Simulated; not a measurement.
**HF/STO-3G run of C2H4F2 (1,1-difluoroethane)**

What is the vertical ionisation energy of C2H4F2 (1,1-difluoroethane) at HF/STO-3G? 

The calculation is run with an electronic-structure code.

55 further runs of the same task are left out: 55 set aside as unsound or not needed.

## (1) The structure to begin with

The species is C2H4F2 (8 atoms), meant as a singlet with charge 0. SMILES: `CC(F)F`. The coordinates come from a PBE0-D4/def2-TZVP relaxation.

Bond lengths: C1–C2 1.497 Å, C2–F3 1.361 Å, C2–F4 1.361 Å, C1–H5 1.091 Å, C1–H6 1.091 Å, C1–H7 1.090 Å, C2–H8 1.095 Å. Some angles: C1–C2–F3 110.3°, C1–C2–F4 110.3°, F3–C2–F4 107.0°, C1–C2–H8 114.0°, F3–C2–H8 107.5°, F4–C2–H8 107.5°, C2–C1–H5 109.4°, C2–C1–H6 109.9°, C2–C1–H7 109.9°, H5–C1–H6 109.3°.

## (2) A single-point energy at HF/STO-3G

molecule.yaml reads:

```yaml
crystal:
  periodic: [false, false, false]
  atoms:
    - {symbol: C, position_ang: [0.003300, 0.777600, 0.023300]}
    - {symbol: C, position_ang: [-0.052000, -0.718200, -0.008200]}
    - {symbol: F, position_ang: [0.925500, -1.243400, 0.779100]}
    - {symbol: F, position_ang: [0.168200, -1.172100, -1.271900]}
    - {symbol: H, position_ang: [0.981400, 1.111900, -0.325400]}
    - {symbol: H, position_ang: [-0.157200, 1.132800, 1.041800]}
    - {symbol: H, position_ang: [-0.771000, 1.190600, -0.624000]}
    - {symbol: H, position_ang: [-1.006100, -1.136400, 0.329500]}
basis:
  gaussian:
    orbitals: STO-3G
output: {orbitals: {seedname: orbitals}}
hamiltonian:
  xc: hf
accuracy: high
```

The run is started by

```console
$ dft run molecule.yaml --threads 1 --pin off --max-ram 3480MiB --events-out events.jsonl --progress --plain --runs-dir runs
```

The program printed:

```text
Warning: RAYON_NUM_THREADS=1 ignored (pool sized by the plan → 1); use --threads N
Functional definition: HF
  name "HF"
  exchange = exact_x
  correlation = 0
473 factors; integrals over basis functions are off by at most 4.6e-8 eV
mean field evaluation 1: about -7430.8248 eV, gradient 3.1e1 eV
mean field evaluation 2: about -7431.0366 eV, gradient 3.1e1 eV
mean field evaluation 4: about -7434.4595 eV, gradient 1.9e0 eV
mean field evaluation 8: about -7434.4755 eV, gradient 2.8e-4 eV
mean field -7434.47554350 eV, -273.2119369552 hartree, gradient 1.5e-8 eV, S^2 0.000000; 0 other end points of the search recorded, 0 dependent functions left out
reference -7434.47554350 eV, -273.2119369552 hartree; 17, 17 occupied and 7, 7 virtual orbitals, 473 factors
Total energy: -7434.47554350 eV, -273.2119369552 hartree
```

Wall time 0.18 s (1 thread of Arm Neoverse V1, shared host).

## (3) The doublet cation

job.yaml reads:

```yaml
basis:
  gaussian:
    orbitals: STO-3G
crystal:
  periodic: [false, false, false]
  atoms:
    - {symbol: C, position_ang: [0.003300, 0.777600, 0.023300]}
    - {symbol: C, position_ang: [-0.052000, -0.718200, -0.008200]}
    - {symbol: F, position_ang: [0.925500, -1.243400, 0.779100]}
    - {symbol: F, position_ang: [0.168200, -1.172100, -1.271900]}
    - {symbol: H, position_ang: [0.981400, 1.111900, -0.325400]}
    - {symbol: H, position_ang: [-0.157200, 1.132800, 1.041800]}
    - {symbol: H, position_ang: [-0.771000, 1.190600, -0.624000]}
    - {symbol: H, position_ang: [-1.006100, -1.136400, 0.329500]}
output: {orbitals: {seedname: orbitals}}
magnetization:
  spin_polarized: true
  initial_magnetization: 1
hamiltonian:
  xc: hf
total_charge: 1
accuracy: high
```

The run is started by

```console
$ dft run job.yaml --threads 1 --pin off --max-ram 3480MiB --events-out events.jsonl --progress --plain --runs-dir runs
```

The program printed:

```text
Warning: RAYON_NUM_THREADS=1 ignored (pool sized by the plan → 1); use --threads N
[... 4 set-up lines as earlier in the session ...]
473 factors; integrals over basis functions are off by at most 4.6e-8 eV
mean field evaluation 1: about -7418.5767 eV, gradient 2.6e1 eV
mean field evaluation 2: about -7418.7643 eV, gradient 2.7e1 eV
mean field evaluation 4: about -7424.2189 eV, gradient 2.0e0 eV
mean field evaluation 8: about -7424.3644 eV, gradient 1.4e-1 eV
mean field evaluation 16: about -7425.1794 eV, gradient 8.8e-1 eV
mean field evaluation 32: about -7425.0636 eV, gradient 3.3e-1 eV
mean field evaluation 64: about -7425.2062 eV, gradient 1.4e-8 eV
mean field evaluation 96: about -7424.1403 eV, gradient 1.4e-1 eV
mean field -7425.20722058 eV, -272.8713323702 hartree, gradient 2.7e-8 eV, S^2 0.754042; 4 other end points of the search recorded, 0 dependent functions left out
reference -7425.20722058 eV, -272.8713323702 hartree; 17, 16 occupied and 7, 8 virtual orbitals, 473 factors
Total energy: -7425.20722058 eV, -272.8713323702 hartree
```

Run time: 0.52 s. Hardware: 1 thread of Arm Neoverse V1, shared host.

## (4) Results

At HF/STO-3G:

```
                                          quantity          value
                      singlet C2H4F2: total energy  -273.21194 Eh
                       singlet C2H4F2: HOMO energy      -10.75 eV
                       singlet C2H4F2: LUMO energy       15.07 eV
                     singlet C2H4F2: HOMO–LUMO gap       25.82 eV
                      doublet cation: total energy  -272.87133 Eh
doublet cation: HOMO energy (highest over α and β)      -19.54 eV
 doublet cation: LUMO energy (lowest over α and β)       -6.76 eV
                              doublet cation: ⟨S²⟩          0.754
vertical ionisation energy (to the doublet cation)       9.268 eV
```

The vertical ionisation energy comes to 9.27 eV (214 kcal/mol). −ε(HOMO) before ionisation, 10.75 eV, is 1.48 eV above this ionisation energy. In a minimal basis such a difference can be off by several eV, whatever the method.
